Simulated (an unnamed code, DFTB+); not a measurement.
**Redistribution: C5H10 + C2H2O → C4H8O + C3H4**

Species: C5H10 (1-pentene) `C=CCCC`, singlet; C2H2O (ethynol) `C#CO`, singlet; C4H8O (3-buten-1-ol) `C=CCCO`, singlet; C3H4 (propyne) `C#CC`, singlet. The partners trade CH3 for OH; both sit on C, so the bond types are kept.

Shapes, held fixed at every level: PBE0-D4/def2-TZVP. Flexible molecules stand in one conformer, not always the lowest. Programs: unnamed code, DFTB+ 25.1. Electronic energies: no zero-point or thermal term.

| level | kind | ΔE (kJ/mol) | less CCSD(T)/CBS estimate |
| --- | --- | --- | --- |
| DFTB2 | semi-empirical | -9.7 | +28.2 |
| HF/def2-TZVPP | Hartree–Fock | -37.4 | +0.5 |
| r2SCAN-D4/def2-TZVPP | meta-GGA | -32.6 | +5.3 |
| PBE0-D4/def2-TZVPP | global hybrid | -29.5 | +8.4 |
| wB97M-V/def2-TZVPP | range-separated hybrid | -33.9 | +4.0 |
| wB97X-V/def2-TZVPP | range-separated hybrid | -33.5 | +4.4 |
| MP2/def2-TZVPP | perturbation theory | -35.4 | +2.5 |
| CCSD/def2-TZVPP | coupled cluster or CI | -36.8 | +1.1 |
| CCSD(T)/CBS estimate | coupled cluster or CI | -37.9 | 0.0 |

The highest level, CCSD(T)/CBS estimate, gives ΔE = -37.9 kJ/mol; the levels span -37.9 to -9.7. The column of differences is taken from that level and isn't an error. No measured value is set beside it here. The CBS estimate extrapolates MP2 from def2-TZVPP and def2-QZVPP and adds CCSD(T) − MP2 in the triple-zeta set, cores frozen.

The unnamed code was a development build.
